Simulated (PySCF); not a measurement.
**What binds to carbon dioxide, and how strongly**

Gas-phase complexes of carbon dioxide, each in one structure from a short search with a few starts, optimised by PBE0-D3(BJ)/def2-SVPD or PBE0-D3(BJ)/def2-TZVPD; other ways of binding may lie lower. Energies in kcal/mol, wB97M-D3(BJ)/def2-TZVPD, counterpoise-corrected (PySCF): interaction is complex less parts frozen as they stand in it, binding adds what it costs to deform them. Contacts are written partner···carbon dioxide; electrostatic, Pauli and orbital are terms of the uncorrected same energy, whose rest is dispersion or correlation.

2 other partners are left out, for which the search missed the form known or expected to bind best.

No frequency run checks that these structures are minima. 3 further partners within 0.25 kcal/mol of a listed one are not ranked.

(1) Order these partners of carbon dioxide by binding energy, strongest first: acetylene, ammonia, fluoride, hydrogen fluoride, chloride.

Results:

(1) fluoride (-32.2), chloride (-6.9), ammonia (-3.1), hydrogen fluoride (-2.8), acetylene (-2.1).
| partner | contact | distance (Å) | binding | interaction | electrostatic | Pauli | orbital |
| --- | --- | --- | --- | --- | --- | --- | --- |
| fluoride | F···C | 1.47 | -32.2 | -71.6 | -167.6 | 263.8 | -167.2 |
| chloride | Cl···C | 2.77 | -6.9 | -10.2 | -19.3 | 18.3 | -8.3 |
| ammonia | N···C | 2.92 | -3.1 | -3.2 | -5.4 | 4.2 | -1.2 |
| hydrogen fluoride | H···O | 1.96 | -2.8 | -2.9 | -3.6 | 3.2 | -2.1 |
| acetylene | C···C | 3.29 | -2.1 | -2.2 | -2.8 | 2.3 | -0.6 |

Timing: 8 timed runs behind this (inputs of 4 to 7 atoms) needed 17 to 46 s of wall time each (median 25 s), on one thread of various AMD EPYC, Arm Neoverse and Intel Xeon processors. The hosts were shared with other jobs, which can slow a run.
